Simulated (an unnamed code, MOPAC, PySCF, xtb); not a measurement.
Pair of molecules: HF (SMILES F) (first 2 atoms) with HF (SMILES F); geometry from B3LYP-D3(BJ)/def2-TZVP, rigid monomers moved along the line of their centres of mass till H2···F3 is 2.53 Å.
(charge 0, multiplicity 1):
```xyz
4

F     -0.084     0.717    -0.149
H     -0.048     0.551     0.767
F      0.483    -0.283     3.092
H      1.157    -0.919     3.090
```

| level | interaction energy (kcal/mol) | minus CCSD(T)/CBS(aug-cc-pVTZ, aug-cc-pVQZ) | cost |
|---|---|---|---|
| GFN-FF | -3.03 | -0.34 | - |
| AM1 | -1.97 | 0.71 | - |
| PM3 | -1.21 | 1.48 | - |
| GFN1-xTB | -2.11 | 0.57 | - |
| HF/aug-cc-pVQZ | -2.56 | 0.13 | - |
| PBE-D3(BJ)/def2-TZVPPD | -2.82 | -0.13 | ×1 |
| PBE-D4/def2-TZVPPD | -2.80 | -0.11 | ×1 |
| r2SCAN-D3(BJ)/def2-TZVPPD | -2.78 | -0.09 | ×2 |
| B3LYP/3-21G (no counterpoise) | -5.43 | -2.74 | - |
| B3LYP/6-31G* | -2.92 | -0.24 | - |
| B3LYP/6-31G* (no counterpoise) | -4.40 | -1.72 | - |
| B3LYP/def2-TZVPPD | -2.47 | 0.22 | ×1 |
| B3LYP-D4/def2-TZVPPD | -2.65 | 0.03 | ×1 |
| MP2/6-31G* | -2.92 | -0.23 | - |
| MP2/aug-cc-pVTZ | -2.61 | 0.08 | - |
| SCS-MP2/aug-cc-pVDZ | -2.50 | 0.19 | - |
| SCS-MP2/aug-cc-pVQZ | -2.55 | 0.14 | - |
| CCSD/aug-cc-pVTZ | -2.61 | 0.08 | - |
| CCSD/aug-cc-pVQZ | -2.63 | 0.05 | - |
| CCSD(T)/CBS(aug-cc-pVTZ, aug-cc-pVQZ) | -2.69 | 0.00 | ×100* |

 The comparison column counts from a level with limits of its own.

The rows run from -5.43 (B3LYP/3-21G (no counterpoise)) to -1.21 kcal/mol (PM3). The dispersion term adds -0.19 in B3LYP-D4.

Interaction energies are E(AB) − E(A) − E(B) at the monomers' geometry in the complex; basis-set methods are counterpoise corrected. Rows marked so take none.

Correlated levels freeze the cores. CBS: X⁻³ extrapolation of the correlation energy, Hartree–Fock from the larger set. Rows in 3-21G, 6-31G* carry no dispersion term and start afresh at each structure (6-31G* with six Cartesian d functions). MP2/6-31G* freezes PySCF's default core. The state that AM1, PM3 reach isn't checked.

Programs: unnamed code (Gaussian orbitals); MOPAC for AM1, PM3 (differences of heats of formation); PySCF for 3-21G rows, 6-31G* rows, the dispersion terms; xtb for the GFN methods. Each number belongs to the level named beside it.

Costs are rough ratios of core time to PBE/def2-TZVPPD (about 1.7 s over the structures, on one shared machine); a dash marks a level with no comparable run of its own. A star marks coupled-cluster runs past 200 virtual orbitals, where the program's memory plan changes under this machine's limit, so their costs aren't comparable with smaller runs.

The unnamed code is a program for electronic structure.
